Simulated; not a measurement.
C4H3ClS can be A, `Clc1cccs1`, or B, `Clc1ccsc1`.

Computed with an electronic-structure code on PBE0-D4/def2-TZVP structures; ΔE is electronic, products minus reactants. CCSD(T)/CBS is the MP2 limit (def2-TZVPP, def2-QZVPP) plus CCSD(T) − MP2 in def2-TZVPP, frozen cores. DFT in def2-TZVPP. B3LYP here is the variant with VWN-RPA as its local correlation; programs differ in this.

(1) Which isomer does CCSD(T)/CBS put lower? Give the gap. (Best estimate.)

(2) Give E(B) − E(A) in kJ/mol with CCSD/def2-TZVPP, B2PLYP, LDA (SPW92), r2SCAN-D4, CCSD(T)/def2-TZVPP, BLYP-D4, B3LYP. (Best estimate.)

(3) Does the order hold for the free energy at 298.15 K (harmonic terms from PBE0-D4)? (Estimate.)

Largest T1 diagnostic: 0.012.

Results:

(1) The program gave: B, by 9.5 kJ/mol.

(2) The calculation gave: CCSD/def2-TZVPP -10.5, B2PLYP -9.9, LDA (SPW92) -9.4, r2SCAN-D4 -10.0, CCSD(T)/def2-TZVPP -10.2, BLYP-D4 -8.5, B3LYP -9.8. None reverses the order clearly.

(3) The program gave: Yes: G(B) − G(A) = -9.5 kJ/mol.

Leaving LDA and LC-ωPBE aside and taking each functional with its dispersion term where it has one, the values, not all of them listed here, spread over 2.0 kJ/mol, from r2SCAN0-D4 to BLYP-D4.

Wall-clock times of runs on species here: PBE0-D4/def2-TZVP vibrational analysis (2 runs), 99 s to 1.8 min each. They ran on 2 to 4 threads of Intel Xeon Platinum 8581C (where recorded), plus one NVIDIA H100 GPU for one of the runs. Some shared hosts and GPUs; development build.
